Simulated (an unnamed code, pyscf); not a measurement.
HO–AlH₂ (SMILES [OH][AlH2]) → HO–AlH₂ (SMILES [OH][AlH2]), a concerted two-bond exchange on the singlet surface: H–O, Al–H broken, H–O, Al–H formed. Optimised with ωB97X-D3(BJ)/def2-SVP in PySCF. Wave-function energies: unnamed code, frozen core, RHF or UHF references. In kJ/mol, from the reactant's lowest minimum found.

| level | barrier | reaction energy |
|---|---|---|
| PBE0-D3(BJ)/def2-TZVP | 508.91 | 0.00 |
| B3LYP-D3(BJ)/def2-TZVP | 503.49 | 0.00 |
| CCSD(T)/cc-pV(D+d)Z | 526.75 | 0.00 |
| CCSDT(Q)/cc-pV(D+d)Z | [?] | 0.00 |
| CCSD(T)/cc-pV(T+d)Z | 519.67 | 0.00 |
| CCSD(T)/cc-pV(Q+d)Z | [?] | 0.00 |

Question: What belongs in the gaps?

Answer: 
- CCSDT(Q)/cc-pV(D+d)Z, barrier: 522.27
- CCSD(T)/cc-pV(Q+d)Z, barrier: 522.01

In cc-pV(D+d)Z, going from CCSD(T) to CCSDT(Q) shifts the barrier by -4.48 and the reaction energy by 0.00 kJ/mol. With HF in the quadruple-zeta basis and the correlation energy extrapolated as X⁻³ from X = 3, 4, CCSD(T) gives 521.96 and 0.00; adding the double-zeta shift gives ΔE‡ = 517.48 and ΔE = 0.00 kJ/mol, without core correlation, relativity or geometry relaxation at these levels. The same reactants have a lower exit, to O=AlH + H₂ (barrier +277.99 kJ/mol at ωB97M-D3(BJ), against +521.66 kJ/mol here). This is the saddle that the search found; another between the same sides may lie lower. The largest closed-shell T1 diagnostic is 0.031, which may signal static correlation.
